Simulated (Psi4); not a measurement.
# C2HClF2 (SMILES FC(F)=CCl): HF/cc-pVQZ (density fitting, sweep point 6)

What is the energy change on altering one bond length of C2HClF2 at HF/cc-pVQZ (density fitting, sweep point 6)? 

The results are computed with Psi4 1.11.

**1. The structure to begin with**

C2HClF2: 6 atoms, total charge 0, spin state singlet. SMILES: `FC(F)=CCl`. Geometry: relaxed at PBE0-D4/def2-TZVP.

Bond lengths: F1–C2 1.312 Å, C2–F3 1.305 Å, C2–C4 1.321 Å, C4–Cl5 1.706 Å, C4–H6 1.079 Å. Angles: F1–C2–F3 111.1°, F1–C2–C4 123.1°, F3–C2–C4 125.8°, C2–C4–Cl5 122.3°, C2–C4–H6 120.1°, Cl5–C4–H6 117.5°.

**2. A single-point energy at HF/cc-pVQZ (density fitting, sweep point 6)**

Contents of c2hclf2.py:

```python
import psi4

psi4.set_memory(1600000000)
psi4.set_num_threads(1)
psi4.core.set_output_file('output.dat', False)

molecule = psi4.geometry("""
0 1
F      1.70266214    -1.53139626     2.53608805
C      0.50578520    -1.06240403     0.41643895
F      0.36379118    -3.08520467    -0.98781654
C     -0.41264060     1.18442364    -0.16355580
Cl    -1.96344434     1.75069897    -2.93304392
H     -0.19615357     2.74388233     1.13188926
units au
symmetry c1
""")

options = {'basis': 'cc-pVQZ', 'puream': True, 'scf_type': 'df'}
psi4.set_options(options)

result, w = psi4.energy("scf", molecule=molecule, return_wfn=True)
print(f'scf energy: {result:.10f} Eh')
```

On the command line:

```sh
$ python c2hclf2.py
```

output.dat:

```text
[...]
  Running in c1 symmetry.
[...]
  Nuclear repulsion =  213.574873855641869
[...]
  Multiplicity = 1
[...]
  Nalpha       = 24
  Nbeta        = 24
[...]
    Number of basis functions: 309
[...]
   @DF-RHF iter   1:  -734.73321334086666   -3.58298e-01   1.31435e-03 ADIIS/DIIS
[...]
   @DF-RHF iter   8:  -734.80167274140706   -1.35036e-07   3.31243e-07 DIIS
[...]
    Orbital Energies [Eh]
    ---------------------
    Doubly Occupied:
       1A   -104.858790     2A    -26.361293     3A    -26.360483
       4A    -11.442560     5A    -11.308400     6A    -10.584078
       7A     -8.051352     8A     -8.049384     9A     -8.049307
      10A     -1.724625    11A     -1.658901    12A     -1.183951
      13A     -1.042609    14A     -0.893818    15A     -0.823300
      16A     -0.783659    17A     -0.764018    18A     -0.707314
      19A     -0.687154    20A     -0.666854    21A     -0.601927
      22A     -0.529796    23A     -0.472729    24A     -0.379837
[...]
  @DF-RHF Final Energy:  -734.80167274140706
   => Energetics <=
    Nuclear Repulsion Energy =            213.5748738556418687
    One-Electron Energy =               -1440.7806052647022170
    Two-Electron Energy =                 492.4040586676531461
    Total Energy =                       -734.8016727414071738
[...]
 Multipole Moments:
 ------------------------------------------------------------------------------------
     Multipole            Electronic (a.u.)      Nuclear  (a.u.)        Total (a.u.)
 ------------------------------------------------------------------------------------
 L = 1.  Multiply by 2.5417464519 to convert [e a0] to [Debye]
 Dipole X            :          0.5287725           -0.4645792            0.0641933
 Dipole Y            :         -2.2662373            2.5935583            0.3273210
 Dipole Z            :         -0.2055741            0.5147756            0.3092014
 Magnitude           :                                                    0.4548245
[...]
```

The script printed:

```text
scf energy: -734.8016727414 Eh
```

Wall time 9 s (1 thread of Intel Xeon at 2.70GHz, shared host); peak memory 0.88 GiB.

**3. The distorted shape at the same level**

Contents of run.py:

```python
import psi4

psi4.set_memory('1600 MB')
psi4.set_num_threads(1)
psi4.set_output_file('run.log', False)

mol = psi4.geometry("""
F      2.94325978    -1.98439951     4.75159729
C      1.74638284    -1.51540728     2.63194819
F      1.60438882    -3.53820792     1.22769270
C      0.82795705     0.73142039     2.05195344
Cl    -1.96344434     1.75069897    -2.93304392
H      1.04444407     2.29087908     3.34739850
units au
symmetry c1
""")

psi4.set_options({
    'basis': 'cc-pVQZ',
    'puream': True,
    'scf_type': 'df',
})

E = psi4.energy('hf')
print('E =', round(E, 9))
```

On the command line:

```sh
$ python run.py
```

run.log:

```text
[...]
  Running in c1 symmetry.
[...]
  Nuclear repulsion =  179.620000847732541
[...]
  Multiplicity = 1
[...]
  Nalpha       = 24
  Nbeta        = 24
[...]
    Number of basis functions: 309
[...]
   @DF-RHF iter   1:  -734.50394310313050   -9.12953e-01   1.44932e-03 ADIIS/DIIS
[...]
   @DF-RHF iter   9:  -734.60596146381749   -2.68030e-07   4.92574e-07 DIIS
[...]
    Orbital Energies [Eh]
    ---------------------
    Doubly Occupied:
       1A   -104.822871     2A    -26.415356     3A    -26.399431
       4A    -11.511611     5A    -11.402527     6A    -10.542988
       7A     -8.009613     8A     -8.007714     9A     -8.007707
      10A     -1.769438    11A     -1.701865    12A     -1.139394
      13A     -1.013498    14A     -0.941942    15A     -0.864661
      16A     -0.826492    17A     -0.799731    18A     -0.747433
      19A     -0.729343    20A     -0.705520    21A     -0.475270
      22A     -0.429924    23A     -0.429048    24A     -0.395652
[...]
  @DF-RHF Final Energy:  -734.60596146381749
   => Energetics <=
    Nuclear Repulsion Energy =            179.6200008477325412
    One-Electron Energy =               -1372.2731547755431620
    Two-Electron Energy =                 458.0471924639930421
    Total Energy =                       -734.6059614638174935
[...]
 Multipole Moments:
 ------------------------------------------------------------------------------------
     Multipole            Electronic (a.u.)      Nuclear  (a.u.)        Total (a.u.)
 ------------------------------------------------------------------------------------
 L = 1.  Multiply by 2.5417464519 to convert [e a0] to [Debye]
 Dipole X            :          1.2239137           -0.3005266            0.9233871
 Dipole Y            :         -2.7198036            2.5336546           -0.1861491
 Dipole Z            :          0.9250651            0.8077474            1.7328125
 Magnitude           :                                                    1.9722917
[...]
```

On the terminal:

```text
E = -734.605961464
```

Wall time 9 s (1 thread of Intel Xeon at 2.70GHz, shared host); peak memory 0.84 GiB.

**4. Results**

At HF/cc-pVQZ (density fitting, sweep point 6):

| quantity | value |
| --- | --- |
| first shape: total energy | -734.80167 Eh |
| first shape: dipole moment | 1.16 D |
| first shape: HOMO energy | -10.34 eV |
| first shape: LUMO energy | 3.50 eV |
| first shape: HOMO–LUMO gap | 13.83 eV |
| distorted shape: total energy | -734.60596 Eh |
| distorted shape: dipole moment | 5.01 D |
| distorted shape: HOMO energy | -10.77 eV |
| distorted shape: LUMO energy | -2.85 eV |
| distorted shape: HOMO–LUMO gap | 7.92 eV |
| energy change with the C4–Cl5 bond stretched from 1.706 to 3.071 Å | 5.326 eV |

One bond (distorted shape) is far stretched, which a spin-restricted single reference describes badly; a broken-symmetry solution may lie lower. With the C4–Cl5 bond stretched from 1.706 to 3.071 Å the energy rises by 5.33 eV (514 kJ/mol). The first shape isn't relaxed at this level, so the change isn't measured from a minimum. A restricted reference can't describe the breaking bond well at this length.
